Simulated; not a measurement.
in.yaml

```yaml
crystal:
  periodic: [false, false, false]
  atoms:
    - {symbol: Br, position_ang: [0.000000, 0.000000, 0.000000]}
    - {symbol: Be, position_ang: [0.000000, 0.000000, 2.274000]}
basis:
  gaussian: {orbitals: 6-31G}
total_charge: 1
correlation: {method: fci, electrons: outside_noble_gas}
```

```sh
$ dft run in.yaml --threads 1 --pin off --events-out ev --progress --plain --max-ram 2393MiB
```

Output:

```
615 factors; integrals over basis functions are off by at most 1.7e-7 eV
mean field evaluation 1: about -70375.3091 eV, gradient 2.7e1 eV
mean field evaluation 2: about -70375.3423 eV, gradient 2.7e1 eV
mean field evaluation 4: about -70378.3905 eV, gradient 1.4e0 eV
mean field evaluation 8: about -70378.4260 eV, gradient 9.3e-2 eV
mean field evaluation 16: about -70378.4261 eV, gradient 1.9e-6 eV
mean field -70378.42614845 eV, -2586.3594567450 hartree, gradient 1.9e-6 eV, S^2 0.000000; 0 other end points of the search recorded, 0 dependent functions left out
15 core orbitals not correlated: weight in the atoms' cores, before any rotation towards them, 1.000 or more for the frozen orbitals, at most 0.000 for the correlated occupied ones
reference -70378.42614845 eV, -2586.3594567450 hartree; 4, 4 occupied and 19, 19 virtual orbitals, 615 factors
state -70380.44271350 eV, -2586.4335641435 hartree
Total energy: -70380.44271350 eV, -2586.4335641435 hartree
```

Natural occupations: 1.9913 1.9688 1.9688 1.9266 0.0679 0.0279 0.0279 0.0065 0.0038 0.0038 0.0029 0.0017 0.0003 0.0003 0.0003 0.0003 0.0003 0.0002 0.0001 0.0001 0.0001 0.0000 0.0000.

Ran on 1 thread of Arm Neoverse V2, shared host: 72 s wall, 1.3 GiB peak host memory.
